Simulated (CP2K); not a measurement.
# SiNH4F (SMILES N[SiH2]F): GFN2-xTB

What is the energy change on altering one bond length of SiNH4F at GFN2-xTB? 

Program for the calculation: CP2K 2026.2.

4 further runs of the same task are left out: 2 that didn't finish, 2 set aside as unsound or not needed.

## 1. The molecule

SiNH4F: 7 atoms, total charge 0, spin state singlet. SMILES: `N[SiH2]F`. Geometry: relaxed at PBE0-D4/def2-TZVP. This is one conformer, not always the lowest.

Bond lengths: N1–Si2 1.696 Å, Si2–F3 1.605 Å, N1–H4 1.006 Å, N1–H5 1.006 Å, Si2–H6 1.479 Å, Si2–H7 1.479 Å. Angles: N1–Si2–F3 114.6°, N1–Si2–H6 108.3°, N1–Si2–H7 108.3°, F3–Si2–H6 105.8°, F3–Si2–H7 105.8°, Si2–N1–H4 122.0°, Si2–N1–H5 122.0°, H6–Si2–H7 114.0°, H4–N1–H5 111.8°.

## 2. The energy at GFN2-xTB

run.inp reads:

```
&FORCE_EVAL
   METHOD QS
   &DFT
      # Quickstep
      &QS
         METHOD XTB
         EPS_DEFAULT 1.0E-10
         &XTB
            GFN_TYPE TBLITE
            &TBLITE
               METHOD GFN2
            &END TBLITE
            CHECK_ATOMIC_CHARGES F
         &END XTB
      &END QS
      # isolated system
      &POISSON
         PERIODIC NONE
         POISSON_SOLVER ANALYTIC
      &END POISSON
      &SCF
         SCF_GUESS ATOMIC
         EPS_SCF 1.0E-07
         MAX_SCF 150
         ADDED_MOS 4
         &DIAGONALIZATION
            ALGORITHM STANDARD
         &END DIAGONALIZATION
         &MIXING
            METHOD DIRECT_P_MIXING
            ALPHA 0.4
         &END MIXING
         &SMEAR ON
            METHOD FERMI_DIRAC
            ELECTRONIC_TEMPERATURE [K] 300
         &END SMEAR
      &END SCF
      # extra output
      &PRINT
         &MOMENTS
            PERIODIC F
            REFERENCE COM
            MAX_MOMENT 1
         &END MOMENTS
         &MO ON
            ENERGIES T
            OCCUPATION_NUMBERS T
            NDIGITS 6
            &EACH
               QS_SCF 0
            &END EACH
            ADD_LAST NUMERIC
         &END MO
         &HIRSHFELD OFF
         &END HIRSHFELD
      &END PRINT
   &END DFT
   # structure
   &SUBSYS
      &CELL
         ABC 13.5 12.3 13.2
         PERIODIC NONE
      &END CELL
      &COORD
         N      5.934900     6.977850     5.966250
         Si     7.227500     6.523150     6.964850
         F      7.211500     4.984950     7.421250
         H      5.909800     6.743950     4.987850
         H      5.014200     7.152350     6.333050
         H      7.152300     7.315050     8.212150
         H      8.485800     6.706850     6.209150
      &END COORD
   &END SUBSYS
&END FORCE_EVAL

&GLOBAL
   PROJECT run
   RUN_TYPE ENERGY
   PRINT_LEVEL MEDIUM
&END GLOBAL
```

The run is started by

```console
$ OMP_NUM_THREADS=1 cp2k.psmp -i run.inp -o run.out
```

Output:

```text
CP2K| version string:                                       CP2K version 2026.2
[...]
 GLOBAL| Method name                                                        CP2K
[...]
 GLOBAL| Run type                                                         ENERGY
[...]
                             - Atoms:                                          7
[...]
                             - Spherical basis functions:                     21
[...]
 Number of electrons:                                                         20
[...]
  *** SCF run converged in    19 steps ***
[...]
  Fermi energy:                                                -0.19901628077694
[...]
 TB_DIPOLE| Moment [Debye]         -0.66881014       1.42093515      -0.87699926
 TB_DIPOLE| Derivative [a.u.]       0.00000000       0.00000000       0.00000000
[...]
 ENERGY| Total FORCE_EVAL ( QS ) energy [hartree]            -11.503515039688725
[...]
```

Run time: 0.28 s. Hardware: 1 thread of Arm Neoverse V1, shared host.

## 3. The distorted shape, same level

mol.inp reads:

```
&GLOBAL
    PROJECT mol
    RUN_TYPE ENERGY
    PRINT_LEVEL MEDIUM
&END GLOBAL

&FORCE_EVAL
    METHOD QUICKSTEP
    &DFT
        CHARGE 0
        MULTIPLICITY 1
        &QS
            METHOD XTB
            EPS_DEFAULT 1.0E-10
            &XTB
                GFN_TYPE TBLITE
                &TBLITE
                    METHOD GFN2
                &END TBLITE
                CHECK_ATOMIC_CHARGES F
            &END XTB
        &END QS
        &POISSON
            PERIODIC NONE
            POISSON_SOLVER ANALYTIC
        &END POISSON
        &SCF
            SCF_GUESS ATOMIC
            EPS_SCF 1.0E-07
            MAX_SCF 150
            ADDED_MOS 4
            &DIAGONALIZATION
                ALGORITHM STANDARD
            &END DIAGONALIZATION
            &MIXING
                METHOD DIRECT_P_MIXING
                ALPHA 0.4
            &END MIXING
            &SMEAR ON
                METHOD FERMI_DIRAC
                ELECTRONIC_TEMPERATURE [K] 300
            &END SMEAR
        &END SCF
        &PRINT
            &MOMENTS
                PERIODIC F
                REFERENCE COM
                MAX_MOMENT 1
            &END MOMENTS
            &MO ON
                ENERGIES T
                OCCUPATION_NUMBERS T
                NDIGITS 6
                &EACH
                    QS_SCF 0
                &END EACH
                ADD_LAST NUMERIC
            &END MO
            &HIRSHFELD OFF
            &END HIRSHFELD
        &END PRINT
    &END DFT
    &SUBSYS
        &CELL
            ABC [angstrom] 13.7 12.3 13.2
            PERIODIC NONE
        &END CELL
        &COORD
            N      6.172997     6.977850     5.966250
            Si     7.465597     6.523150     6.964850
            F      7.449597     4.984950     7.421250
            H      6.147897     6.743950     4.987850
            H      4.976102     7.204697     6.443084
            H      7.390398     7.315050     8.212150
            H      8.723898     6.706850     6.209150
        &END COORD
    &END SUBSYS
&END FORCE_EVAL
```

The run is started by

```console
$ OMP_NUM_THREADS=1 cp2k.psmp -i mol.inp -o mol.out
```

Output:

```text
CP2K| version string:                                       CP2K version 2026.2
[...]
 GLOBAL| Method name                                                        CP2K
[...]
 GLOBAL| Run type                                                         ENERGY
[...]
                             - Atoms:                                          7
[...]
                             - Spherical basis functions:                     21
[...]
 Number of electrons:                                                         20
[...]
  *** SCF run converged in    18 steps ***
[...]
  Fermi energy:                                                -0.23198721909186
[...]
 TB_DIPOLE| Moment [Debye]         -0.77746631       1.46435230      -0.97731460
 TB_DIPOLE| Derivative [a.u.]       0.00000000       0.00000000       0.00000000
[...]
 ENERGY| Total FORCE_EVAL ( QS ) energy [hartree]            -11.465995947492248
[...]
```

It took 0.28 s on 1 thread of Arm Neoverse V1, shared host.

## 4. Results

Level: GFN2-xTB.

| quantity | value |
| --- | --- |
| first shape: total energy | -11.50352 Eh |
| first shape: dipole moment (from atomic charges alone) | 1.80 D |
| first shape: HOMO energy | -10.83 eV |
| first shape: LUMO energy | -4.52 eV |
| first shape: HOMO–LUMO gap | 6.31 eV |
| first shape: dispersion energy | -7.13 kJ/mol |
| distorted shape: total energy | -11.46600 Eh |
| distorted shape: dipole moment (from atomic charges alone) | 1.92 D |
| distorted shape: HOMO energy | -10.72 eV |
| distorted shape: LUMO energy | -5.42 eV |
| distorted shape: HOMO–LUMO gap | 5.31 eV |
| distorted shape: dispersion energy | -7.21 kJ/mol |
| energy change with the N1–H5 bond stretched from 1.006 to 1.308 Å | 1.021 eV |

What this shows: With the N1–H5 bond stretched from 1.006 to 1.308 Å the energy rises by 1.02 eV (99 kJ/mol). The first shape isn't relaxed at this level, so the change isn't measured from a minimum. The dipole (first shape) comes from point charges on the atoms alone, without atomic dipoles, so it is partial. The dipole (distorted shape) comes from point charges on the atoms alone, without atomic dipoles, so it is partial.
